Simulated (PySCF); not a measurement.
# NH3: NMR shifts at several levels of theory, part 2 of 2

PySCF 2.14.0. Atoms count from 0. Earlier steps stand in the parts before.

### 8 Shielding tensors: LC-wPBE/pcSseg-3

The job: settings as JSON, then the geometry in Å.

```
{"job": {"kind": "nmr", "xc": "LC-wPBE", "basis": "pcSseg-3", "pop": false}, "charge": 0, "multiplicity": 1}
N      0.005567     0.002694     0.269341
H      0.924501    -0.196064    -0.106804
H     -0.630350    -0.700539    -0.086466
H     -0.289484     0.898682    -0.098925
```

Level: GIAO LC-wPBE/pcSseg-3 NMR shielding, non-relativistic, gas phase.

What it wrote:

```text
coarse grid: 2928 points
cycle   1  E = -56.5390415526  dE = -1.387e-01  |g| = 3.256e-01  |ddm| = 8.797e-01
cycle   2  E = -56.5494176367  dE = -1.038e-02  |g| = 2.753e-01  |ddm| = 2.583e-01
cycle   3  E = -56.5629865358  dE = -1.357e-02  |g| = 2.402e-02  |ddm| = 1.045e-01
cycle   4  E = -56.5631010017  dE = -1.145e-04  |g| = 5.566e-03  |ddm| = 1.503e-02
cycle   5  E = -56.5631154632  dE = -1.446e-05  |g| = 1.052e-03  |ddm| = 8.574e-03
cycle   6  E = -56.5631163367  dE = -8.734e-07  |g| = 1.791e-04  |ddm| = 3.450e-03
final grid: 27112 points
cycle   7  E = -56.5597471585  dE = -7.527e-05  |g| = 5.569e-03  |ddm| = 5.849e-02
cycle   8  E = -56.5597481853  dE = -1.027e-06  |g| = 4.672e-03  |ddm| = 5.439e-03
cycle   9  E = -56.5597520100  dE = -3.825e-06  |g| = 2.604e-04  |ddm| = 1.713e-03
cycle  10  E = -56.5597520337  dE = -2.371e-08  |g| = 4.965e-05  |ddm| = 4.047e-04
cycle  11  E = -56.5597520361  dE = -2.373e-09  |g| = 1.465e-05  |ddm| = 8.995e-05
cycle  12  E = -56.5597520363  dE = -2.110e-10  |g| = 2.699e-06  |ddm| = 2.465e-05
converged SCF energy = -56.5597520363

GIAO shielding tensors (ppm)
atom      isotropic    diamagn.    paramagn.     s11        s22        s33       span
  0 N      264.227     315.242     -51.015    233.628    279.518    279.535     45.907
  1 H       31.420      30.966       0.455     25.651     26.545     42.065     16.414
  2 H       31.417      30.964       0.453     25.649     26.542     42.060     16.412
  3 H       31.418      30.963       0.455     25.650     26.542     42.062     16.412
```

Run time: 4.6 s. Hardware: 1 thread, shared host.

Key values: σ N0 264.2, H1 31.42 ppm (means over like atoms).

### 9 Nuclear shieldings: HSE06/pcSseg-3

The job: settings as JSON, then the geometry in Å.

```
{"job": {"kind": "nmr", "xc": "HSE06", "basis": "pcSseg-3", "pop": false}, "charge": 0, "multiplicity": 1}
N      0.005567     0.002694     0.269341
H      0.924501    -0.196064    -0.106804
H     -0.630350    -0.700539    -0.086466
H     -0.289484     0.898682    -0.098925
```

Method: GIAO HSE06/pcSseg-3 NMR shielding, non-relativistic, gas phase.

What it wrote:

```text
coarse grid: 2928 points
cycle   1  E = -56.4956609814  dE = -8.616e-02  |g| = 3.908e-01  |ddm| = 8.522e-01
cycle   2  E = -56.4540174461  dE =  4.164e-02  |g| = 5.888e-01  |ddm| = 7.179e-01
cycle   3  E = -56.5293474054  dE = -7.533e-02  |g| = 1.611e-02  |ddm| = 5.100e-01
cycle   4  E = -56.5293969419  dE = -4.954e-05  |g| = 4.274e-03  |ddm| = 1.526e-02
cycle   5  E = -56.5293994540  dE = -2.512e-06  |g| = 2.212e-04  |ddm| = 5.017e-03
final grid: 27112 points
cycle   6  E = -56.5261120659  dE = -7.469e-05  |g| = 5.971e-03  |ddm| = 1.006e-01
cycle   7  E = -56.5261043500  dE =  7.716e-06  |g| = 8.455e-03  |ddm| = 5.335e-03
cycle   8  E = -56.5261186430  dE = -1.429e-05  |g| = 2.485e-04  |ddm| = 4.085e-03
cycle   9  E = -56.5261186551  dE = -1.210e-08  |g| = 5.643e-05  |ddm| = 2.534e-04
cycle  10  E = -56.5261186557  dE = -6.077e-10  |g| = 4.263e-06  |ddm| = 7.462e-05
converged SCF energy = -56.5261186557

GIAO shielding tensors (ppm)
atom      isotropic    diamagn.    paramagn.     s11        s22        s33       span
  0 N      261.268     319.569     -58.302    229.311    277.237    277.254     47.943
  1 H       31.451      31.192       0.259     25.786     26.587     41.981     16.195
  2 H       31.448      31.191       0.257     25.784     26.583     41.976     16.192
  3 H       31.449      31.189       0.260     25.784     26.584     41.977     16.193
```

Wall time 4.6 s (1 thread, shared host).

In short: σ N0 261.3, H1 31.45 ppm (means over like atoms).

### 10 NMR shieldings: revPBE/pcSseg-3

The job: settings as JSON, then the geometry in Å.

```
{"job": {"kind": "nmr", "xc": "revPBE", "basis": "pcSseg-3", "pop": false}, "charge": 0, "multiplicity": 1}
N      0.005567     0.002694     0.269341
H      0.924501    -0.196064    -0.106804
H     -0.630350    -0.700539    -0.086466
H     -0.289484     0.898682    -0.098925
```

With the program's defaults for keys left out, this is: GIAO revPBE/pcSseg-3 NMR shielding, non-relativistic, gas phase.

What it wrote:

```text
coarse grid: 2928 points
cycle   1  E = -56.5297655274  dE = -6.050e-02  |g| = 4.709e-01  |ddm| = 8.474e-01
cycle   2  E = -56.3791555746  dE =  1.506e-01  |g| = 9.304e-01  |ddm| = 1.812e+00
cycle   3  E = -56.5789588379  dE = -1.998e-01  |g| = 2.000e-02  |ddm| = 1.587e+00
cycle   4  E = -56.5790430475  dE = -8.421e-05  |g| = 5.835e-03  |ddm| = 3.038e-02
cycle   5  E = -56.5790493304  dE = -6.283e-06  |g| = 7.638e-04  |ddm| = 1.119e-02
final grid: 27112 points
cycle   6  E = -56.5738442652  dE = -1.157e-04  |g| = 9.504e-03  |ddm| = 1.128e-01
cycle   7  E = -56.5738037816  dE =  4.048e-05  |g| = 1.679e-02  |ddm| = 1.241e-02
cycle   8  E = -56.5738608543  dE = -5.707e-05  |g| = 7.218e-04  |ddm| = 9.987e-03
cycle   9  E = -56.5738609580  dE = -1.037e-07  |g| = 1.637e-04  |ddm| = 1.100e-03
cycle  10  E = -56.5738609632  dE = -5.222e-09  |g| = 1.311e-05  |ddm| = 2.581e-04
cycle  11  E = -56.5738609632  dE = -4.199e-11  |g| = 7.406e-07  |ddm| = 8.553e-06
converged SCF energy = -56.5738609632

GIAO shielding tensors (ppm)
atom      isotropic    diamagn.    paramagn.     s11        s22        s33       span
  0 N      259.659     319.305     -59.646    225.587    276.687    276.703     51.116
  1 H       31.678      31.650       0.029     26.184     26.969     41.882     15.697
  2 H       31.675      31.649       0.026     26.182     26.966     41.877     15.695
  3 H       31.676      31.647       0.029     26.183     26.966     41.878     15.695
```

It took 3.5 s on 1 thread, shared host.

In short: σ N0 259.7, H1 31.68 ppm (means over like atoms).

### 11 NMR shieldings: OLYP/pcSseg-3

The job: settings as JSON, then the geometry in Å.

```
{"job": {"kind": "nmr", "xc": "OLYP", "basis": "pcSseg-3", "pop": false}, "charge": 0, "multiplicity": 1}
N      0.005567     0.002694     0.269341
H      0.924501    -0.196064    -0.106804
H     -0.630350    -0.700539    -0.086466
H     -0.289484     0.898682    -0.098925
```

With the program's defaults for keys left out, this is: GIAO OLYP/pcSseg-3 NMR shielding, non-relativistic, gas phase.

What it wrote:

```text
coarse grid: 2928 points
cycle   1  E = -56.5267566095  dE = -6.289e-02  |g| = 4.717e-01  |ddm| = 8.620e-01
cycle   2  E = -56.3561257039  dE =  1.706e-01  |g| = 9.596e-01  |ddm| = 1.989e+00
cycle   3  E = -56.5768220222  dE = -2.207e-01  |g| = 2.096e-02  |ddm| = 1.732e+00
cycle   4  E = -56.5769123283  dE = -9.031e-05  |g| = 5.541e-03  |ddm| = 5.255e-02
cycle   5  E = -56.5769178704  dE = -5.542e-06  |g| = 1.316e-03  |ddm| = 1.287e-02
final grid: 27112 points
cycle   6  E = -56.5700221004  dE = -1.463e-04  |g| = 7.384e-03  |ddm| = 1.195e-01
cycle   7  E = -56.5700000202  dE =  2.208e-05  |g| = 1.241e-02  |ddm| = 9.270e-03
cycle   8  E = -56.5700319318  dE = -3.191e-05  |g| = 9.207e-04  |ddm| = 7.561e-03
cycle   9  E = -56.5700321058  dE = -1.740e-07  |g| = 1.794e-04  |ddm| = 1.344e-03
cycle  10  E = -56.5700321122  dE = -6.361e-09  |g| = 1.234e-05  |ddm| = 3.199e-04
cycle  11  E = -56.5700321122  dE = -4.513e-11  |g| = 9.969e-07  |ddm| = 2.111e-05
converged SCF energy = -56.5700321122

GIAO shielding tensors (ppm)
atom      isotropic    diamagn.    paramagn.     s11        s22        s33       span
  0 N      260.523     314.814     -54.291    226.340    277.606    277.623     51.283
  1 H       31.622      31.357       0.265     26.124     26.876     41.866     15.742
  2 H       31.619      31.356       0.263     26.122     26.873     41.862     15.740
  3 H       31.620      31.354       0.265     26.123     26.873     41.863     15.740
```

Wall time 3.9 s (1 thread, shared host).

Key values: σ N0 260.5, H1 31.62 ppm (means over like atoms).

### 12 Shielding tensors: HCTH407/pcSseg-3

The job: settings as JSON, then the geometry in Å.

```
{"job": {"kind": "nmr", "xc": "HCTH407", "basis": "pcSseg-3", "pop": false}, "charge": 0, "multiplicity": 1}
N      0.005567     0.002694     0.269341
H      0.924501    -0.196064    -0.106804
H     -0.630350    -0.700539    -0.086466
H     -0.289484     0.898682    -0.098925
```

Method: GIAO HCTH407/pcSseg-3 NMR shielding, non-relativistic, gas phase.

What it wrote:

```text
coarse grid: 2928 points
cycle   1  E = -56.5474290149  dE = -6.231e-02  |g| = 4.883e-01  |ddm| = 8.706e-01
cycle   2  E = -56.3876239998  dE =  1.598e-01  |g| = 9.533e-01  |ddm| = 1.283e+00
cycle   3  E = -56.6009102417  dE = -2.133e-01  |g| = 2.107e-02  |ddm| = 9.995e-01
cycle   4  E = -56.6010220680  dE = -1.118e-04  |g| = 5.811e-03  |ddm| = 5.084e-02
cycle   5  E = -56.6010283298  dE = -6.262e-06  |g| = 1.367e-03  |ddm| = 1.725e-02
final grid: 27112 points
cycle   6  E = -56.5952771332  dE = -1.557e-04  |g| = 3.708e-03  |ddm| = 1.859e-01
cycle   7  E = -56.5952756448  dE =  1.488e-06  |g| = 3.914e-03  |ddm| = 3.322e-03
cycle   8  E = -56.5952783232  dE = -2.678e-06  |g| = 1.450e-03  |ddm| = 2.208e-03
cycle   9  E = -56.5952787583  dE = -4.351e-07  |g| = 2.177e-04  |ddm| = 1.053e-03
cycle  10  E = -56.5952787678  dE = -9.550e-09  |g| = 6.290e-06  |ddm| = 3.316e-04
cycle  11  E = -56.5952787678  dE = -1.042e-11  |g| = 9.991e-07  |ddm| = 1.774e-05
converged SCF energy = -56.5952787678

GIAO shielding tensors (ppm)
atom      isotropic    diamagn.    paramagn.     s11        s22        s33       span
  0 N      259.820     313.908     -54.087    226.266    276.590    276.606     50.340
  1 H       31.528      30.880       0.648     26.012     26.777     41.796     15.784
  2 H       31.525      30.882       0.643     26.010     26.774     41.792     15.782
  3 H       31.526      30.879       0.647     26.011     26.774     41.793     15.782
```

Wall time 3.5 s (1 thread, shared host).

In short: σ N0 259.8, H1 31.53 ppm (means over like atoms).

### 13 NMR shieldings: wB97X/pcSseg-3

The job: settings as JSON, then the geometry in Å.

```
{"job": {"kind": "nmr", "xc": "wB97X", "basis": "pcSseg-3", "pop": false}, "charge": 0, "multiplicity": 1}
N      0.005567     0.002694     0.269341
H      0.924501    -0.196064    -0.106804
H     -0.630350    -0.700539    -0.086466
H     -0.289484     0.898682    -0.098925
```

Method: GIAO wB97X/pcSseg-3 NMR shielding, non-relativistic, gas phase.

What it wrote:

```text
coarse grid: 2928 points
cycle   1  E = -56.5502145102  dE = -1.341e-01  |g| = 3.205e-01  |ddm| = 8.902e-01
cycle   2  E = -56.5597832871  dE = -9.569e-03  |g| = 2.808e-01  |ddm| = 2.502e-01
cycle   3  E = -56.5742689660  dE = -1.449e-02  |g| = 2.247e-02  |ddm| = 1.363e-01
cycle   4  E = -56.5743793661  dE = -1.104e-04  |g| = 5.948e-03  |ddm| = 2.147e-02
cycle   5  E = -56.5743955089  dE = -1.614e-05  |g| = 1.114e-03  |ddm| = 1.069e-02
cycle   6  E = -56.5743965411  dE = -1.032e-06  |g| = 2.133e-04  |ddm| = 3.535e-03
final grid: 27112 points
cycle   7  E = -56.5726134252  dE = -9.323e-05  |g| = 4.810e-03  |ddm| = 6.878e-02
cycle   8  E = -56.5726143400  dE = -9.149e-07  |g| = 3.991e-03  |ddm| = 7.520e-03
cycle   9  E = -56.5726171613  dE = -2.821e-06  |g| = 3.149e-04  |ddm| = 1.650e-03
cycle  10  E = -56.5726171928  dE = -3.142e-08  |g| = 4.930e-05  |ddm| = 4.149e-04
cycle  11  E = -56.5726171955  dE = -2.713e-09  |g| = 1.487e-05  |ddm| = 8.048e-05
cycle  12  E = -56.5726171957  dE = -2.295e-10  |g| = 2.891e-06  |ddm| = 2.131e-05
converged SCF energy = -56.5726171957

GIAO shielding tensors (ppm)
atom      isotropic    diamagn.    paramagn.     s11        s22        s33       span
  0 N      262.822     320.434     -57.612    232.021    278.217    278.230     46.209
  1 H       31.458      30.897       0.561     25.749     26.610     42.014     16.265
  2 H       31.455      30.906       0.549     25.747     26.607     42.010     16.263
  3 H       31.456      30.895       0.561     25.748     26.608     42.011     16.263
```

It took 3.5 s on 1 thread, shared host.

Key values: σ N0 262.8, H1 31.46 ppm (means over like atoms).

### 14 Comparing the runs: NMR shifts

Isotropic shieldings (ppm), means over like atoms, with basis size and wall time:

```tsv
run	H1	N0	functions	time
mPW1PW91/pcSseg-3	31.48	260.7	171	2.9 s
WP04/pcSseg-3	31.60	247.2	171	2.8 s
B97-2/pcSseg-3	31.54	259.8	171	2.7 s
BHandHLYP/pcSseg-3	31.39	260.0	171	2.8 s
CAM-B3LYP/pcSseg-3	31.39	261.8	171	3.5 s
wB97X-D/pcSseg-3	31.48	260.8	171	3.5 s
LC-wPBE/pcSseg-3	31.42	264.2	171	4.6 s
HSE06/pcSseg-3	31.45	261.3	171	4.6 s
revPBE/pcSseg-3	31.68	259.7	171	3.5 s
OLYP/pcSseg-3	31.62	260.5	171	3.9 s
HCTH407/pcSseg-3	31.53	259.8	171	3.5 s
wB97X/pcSseg-3	31.46	262.8	171	3.5 s
```

### 15 Outcome

The summary covers parts 1 to 2.

```
                                                                  quantity                  value
shieldings of H, N (mPW1PW91/pcSseg-3, a mean where the table joins atoms)  H1 31.5, N0 260.7 ppm
                                              range of the shielding of N0     247.2 to 264.2 ppm
```

What this shows: Single values in the summary come from the first run of each kind that ended normally (mPW1PW91/pcSseg-3), which need not be the best level. At mPW1PW91/pcSseg-3: Shielding is most anisotropic at N0 (span 48 ppm, paramagnetic term -58 ppm). Across the 12 runs the shielding of N0 moves most, between 247.2 (WP04/pcSseg-3) and 264.2 ppm (LC-wPBE/pcSseg-3).
